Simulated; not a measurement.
Swapping H for CH3 on C: the HOMO–LUMO gap

On one C centre that keeps SH, n of the H ligands are replaced by CH3. The HOMO–LUMO gap y in eV at wB97X-V/def2-TZVPP. Shapes, held fixed at every level: PBE0-D4/def2-TZVP. Flexible molecules stand in one conformer, not always the lowest. Programs: an electronic-structure code.

| molecule | n | y (eV) |
| --- | --- | --- |
| CH4S | 0 | 11.77 |
| C2H6S | 1 | 11.71 |
| C3H8S | 2 | ? |
| C4H10S | 3 | 11.54 |

Task: Fit y = c + s·n to the known rows and predict C3H8S.

Result: 
1. Means of the 3 rows: n = 1.33333, y = 11.673.
2. Σ(Δn)² = 4.6667, Σ(Δn·Δy) = -0.36333, so the slope is -0.36333/4.6667 = -0.077856.
3. Intercept: 11.673 − (-0.077856) × 1.33333 = 11.777. The largest residual of the fit is 0.011.
4. C3H8S: 11.777 + (-0.077856) × 2 = 11.62 eV.

The run gave 11.70 eV, so the prediction is off by -0.08 eV, more than the scatter of the fit. The steps per swap are uneven (-0.06, -0.01, -0.16), so a line is a poor model. Other levels give for C3H8S: r2SCAN-D4/def2-TZVPP 5.71; BHLYP-D4/def2-TZVPP 9.19 eV. Orbital gaps aren't excitation energies, and the LUMO depends on the basis. The series runs otherwise at B3LYP-D4/def2-TZVPP, BHLYP-D4/def2-TZVPP, wB97M-V/def2-TZVPP.

Time and hardware: 12 timed runs behind this (inputs of 6 to 15 atoms) took 0.4 to 9.5 s of wall time each (median 2.4 s), on 4 threads of various Intel Xeon processors (where recorded). Some hosts were shared with other jobs. The program was a development build.
